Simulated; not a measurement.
trifluoromethane (CHF₃), singlet, at a GFN2-xTB geometry. Base run: BLYP/6-311G** run with an electronic-structure code.

Here is a job for the program.
Input:
```yaml
crystal:
  periodic: [false, false, false]
  atoms:
    - {symbol: C, position_ang: [0.00184574, 0.00147866, 0.33702587]}
    - {symbol: H, position_ang: [0.00789083, 0.00632154, 1.44084271]}
    - {symbol: F, position_ang: [0.02727377, 1.24268325, -0.13386700]}
    - {symbol: F, position_ang: [1.06198689, -0.64643979, -0.13124532]}
    - {symbol: F, position_ang: [-1.09136790, -0.59793163, -0.11966522]}
basis:
  gaussian:
    orbitals: 6-311G__.json
hamiltonian:
  xc: blyp
```
The basis file holds 6-311G** in the JSON format of the Basis Set Exchange.

The base run was repeated with changes; each row names its change, and settings that it needs were set with it.

```tsv
change	ΔE vs base (kcal/mol)	<S^2>
base	0.000	0.000
charge = 1; multiplicity = 2	310.4	0.752
charge = -1; multiplicity = 2; reference = restricted open-shell	86.0	0.750
charge = 1; multiplicity = 4	___	___
charge = 1; multiplicity = 2; reference = restricted open-shell	310.9	0.750
reference = unrestricted	0.000	0.000
charge = 2; multiplicity = 1	___	0.000
charge = 0; multiplicity = 5	524.3	6.003
charge = 0; multiplicity = 3	___	___
charge = -1; multiplicity = 2	85.9	0.750
```

Q: Some entries are withheld; supply them.

A: 
- charge = 1; multiplicity = 4, ΔE vs base (kcal/mol): 588.6
- charge = 1; multiplicity = 4, <S^2>: 3.754
- charge = 2; multiplicity = 1, ΔE vs base (kcal/mol): 851.2
- charge = 0; multiplicity = 3, ΔE vs base (kcal/mol): 233.7
- charge = 0; multiplicity = 3, <S^2>: 2.001

All states are at the same geometry, so the differences are vertical. Another spin state of an ion may lie lower. Anions depend strongly on diffuse functions, and one that lies above the neutral species isn't bound at this level. A row whose <S^2> is well above S(S+1) is a mixture of spin states.
